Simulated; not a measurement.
System: C₂H₄S, charge 0, singlet. C2H4S (SMILES C1CS1).
B3LYP-D3(BJ)/def2-TZVP minimum from the program:
```
C
H 1 1.0824
H 1 1.0824 2 114.91
C 1 1.4789 2 118.24 3 147.30
H 4 1.0824 1 118.24 2 0.00
H 4 1.0824 5 114.91 1 147.30
S 1 1.8219 2 115.22 3 -137.55
```

Atomisation energy term by term, kcal/mol (programs: the program). UHF or UKS for unpaired electrons; spin-orbit terms are left out. Correlated methods leave the cores frozen. Rows without X2C or -DK are non-relativistic. CBS(X,Y): correlation extrapolated as X^-3, Hartree-Fock from the larger set (Q,5: extrapolated as (X+1)exp(-9√X)). A bracket is a step between two methods taken in the basis named. 'core' is core correlation in cc-pwCVTZ (1s frozen past Ne), 'X2C' scalar relativity in cc-pVTZ-DK, both at CCSD(T). For partners of very few electrons the exact lower level stands in for a higher one.

| term | basis | kcal/mol |
|---|---|---|
| Hartree-Fock | CBS(cc-pV(Q+d)Z,cc-pV(5+d)Z) | 453.39 |
| CCSD correlation | CBS(cc-pV(Q+d)Z,cc-pV(5+d)Z) | 159.19 |
| (T) | CBS(cc-pV(Q+d)Z,cc-pV(5+d)Z) | 11.84 |
| CCSDT(Q) - CCSD(T) | cc-pV(D+d)Z | 0.45 |
| core correlation | cc-pwCVTZ | 2.64 |
| scalar relativity | X2C, cc-pVTZ-DK | -0.63 |
| minus zero-point energy | B3LYP-D3(BJ)/def2-TZVP, harmonic | -34.44 |
| sum: D0 |  | 592.4 |
